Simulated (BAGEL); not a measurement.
# HF/STO-3G (density fitting with qzvpp-jkfit) run of NaSH (SMILES [Na][SH])

What is the vertical electron affinity of NaSH at HF/STO-3G (density fitting with qzvpp-jkfit)? 

The calculation is run with BAGEL 1.2.2.

## 1. Starting point

The species is NaSH (3 atoms), meant as a singlet with charge 0. As SMILES, `[Na][SH]`. The coordinates come from a PBE0-D4/def2-TZVP relaxation.

Bond lengths: Na1–S2 2.475 Å, S2–H3 1.345 Å. Angles: Na1–S2–H3 93.6°.

## 2. A single-point energy at HF/STO-3G (density fitting with qzvpp-jkfit)

Contents of input.json:

```json
{ "bagel": [

{
  "title": "molecule",
  "basis": "sto-3g",
  "df_basis": "qzvpp-jkfit",
  "angstrom": true,
  "geometry": [
    { "atom": "Na", "xyz": [    1.522800,   -0.206700,    0.802700 ] },
    { "atom": "S", "xyz": [   -0.548100,    0.679300,   -0.223400 ] },
    { "atom": "H", "xyz": [   -0.985700,   -0.537400,   -0.592500 ] }
  ]
},
{ "title": "hf" },
{ "title": "print", "file": "orbitals.molden", "orbitals": true }

]}
```

Launch:

```bash
BAGEL_NUM_THREADS=1 BAGEL input.json > input.out
```

The program printed:

```text
* using 1 threads per process

  ===============================================================
  ===============================================================

  *** Geometry ***

  { "atom" : "Na", "xyz" : [      2.877675,     -0.390606,      1.516883 ] },
  { "atom" : "S", "xyz" : [     -1.035759,      1.283691,     -0.422165 ] },
  { "atom" : "H", "xyz" : [     -1.862703,     -1.015539,     -1.119663 ] },

  Number of auxiliary basis functions:      258

  Since a DF basis is specified, we compute 2- and 3-index integrals:
    o Being stored without compression. Storage requirement is 0.001 GB

  Number of basis functions:       19
  Number of electrons      :       28

    * METHOD: MOLECULE                             0.04

  *** RHF ***

  === Nuclear Repulsion ===
    45.9389578958

      * DIIS with orbital gradients will be used.

  === RHF iteration (sto-3g) ===
      0       -553.52402345          0.01986395           0.00
      1       -553.57889934          0.00412767           0.00
      2       -553.57973727          0.00042830           0.00
      3       -553.57976047          0.00009341           0.00
      4       -553.57976275          0.00001703           0.00
      5       -553.57976287          0.00000367           0.00
      6       -553.57976288          0.00000025           0.00
      7       -553.57976288          0.00000004           0.00
      8       -553.57976288          0.00000001           0.00
    * SCF iteration converged.

    * Permanent dipole moment:
           (   -3.044950,     1.313414,    -1.507569) a.u.

    * METHOD: HF                                   0.05

    * METHOD: PRINT                                0.00

  ===============================================================
```

Run time: 0.24 s. Hardware: 1 thread of Arm Neoverse V2, shared host.

## 3. The doublet anion at the same level

Contents of hf.json:

```json
{ "bagel" : [

{
  "title" : "molecule",
  "basis" : "sto-3g",
  "df_basis" : "qzvpp-jkfit",
  "angstrom" : true,
  "geometry" : [
    { "atom" : "Na", "xyz" : [    1.522800,   -0.206700,    0.802700 ] },
    { "atom" : "S", "xyz" : [   -0.548100,    0.679300,   -0.223400 ] },
    { "atom" : "H", "xyz" : [   -0.985700,   -0.537400,   -0.592500 ] }
  ]
},
{ "title" : "uhf", "charge" : -1, "nopen" : 1 },
{ "title" : "print", "file" : "orbitals.molden", "orbitals" : true }

]}
```

Launch:

```bash
BAGEL_NUM_THREADS=1 BAGEL hf.json > hf.out
```

The program printed:

```text
* using 1 threads per process

  ===============================================================
  ===============================================================

  *** Geometry ***

  { "atom" : "Na", "xyz" : [      2.877675,     -0.390606,      1.516883 ] },
  { "atom" : "S", "xyz" : [     -1.035759,      1.283691,     -0.422165 ] },
  { "atom" : "H", "xyz" : [     -1.862703,     -1.015539,     -1.119663 ] },

  Number of auxiliary basis functions:      258

  Since a DF basis is specified, we compute 2- and 3-index integrals:
    o Being stored without compression. Storage requirement is 0.001 GB

  Number of basis functions:       19
  Number of electrons      :       28

    * METHOD: MOLECULE                             0.04

  *** Open-shell HF ***

  === Nuclear Repulsion ===
    45.9389578958

      * DIIS with orbital gradients will be used.

  === UHF iteration (sto-3g) ===
      0       -553.14071131          0.03299477           0.00
      1       -553.19597346          0.00348620           0.00
      2       -553.19791871          0.00124902           0.00
      3       -553.19833815          0.00037342           0.00
      4       -553.19837377          0.00008107           0.00
      5       -553.19837523          0.00002015           0.00
      6       -553.19837539          0.00000597           0.00
      7       -553.19837542          0.00000184           0.00
      8       -553.19837542          0.00000037           0.00
      9       -553.19837542          0.00000008           0.00
     10       -553.19837542          0.00000002           0.00
     11       -553.19837542          0.00000001           0.00
    * SCF iteration converged.

    * S^2 (UHF) is 0.7503

    * Permanent dipole moment:
           (   -0.617620,     0.250822,    -0.307477) a.u.

    * METHOD: UHF                                  0.09

    * METHOD: PRINT                                0.00

  ===============================================================
```

It took 0.28 s on 1 thread of Arm Neoverse V2, shared host.

## 4. Outcome

Level: HF/STO-3G (density fitting with qzvpp-jkfit).

| quantity | value |
| --- | --- |
| singlet NaSH: total energy | -553.57976 Eh |
| singlet NaSH: dipole moment | 9.26 D |
| singlet NaSH: HOMO energy | -2.16 eV |
| singlet NaSH: LUMO energy | 10.82 eV |
| singlet NaSH: HOMO–LUMO gap | 12.98 eV |
| doublet anion: total energy | -553.19838 Eh |
| doublet anion: ⟨S²⟩ | 0.750 |
| vertical electron affinity (to the doublet anion) | -10.378 eV |

In words: The anion lies 10.38 eV (1001 kJ/mol) above the neutral: the electron isn't bound at this level, and such a value depends on the basis. Without diffuse functions anions come out too high. Hartree–Fock misses the correlation that binds many anions. In a minimal basis such a difference can be off by several eV, whatever the method.
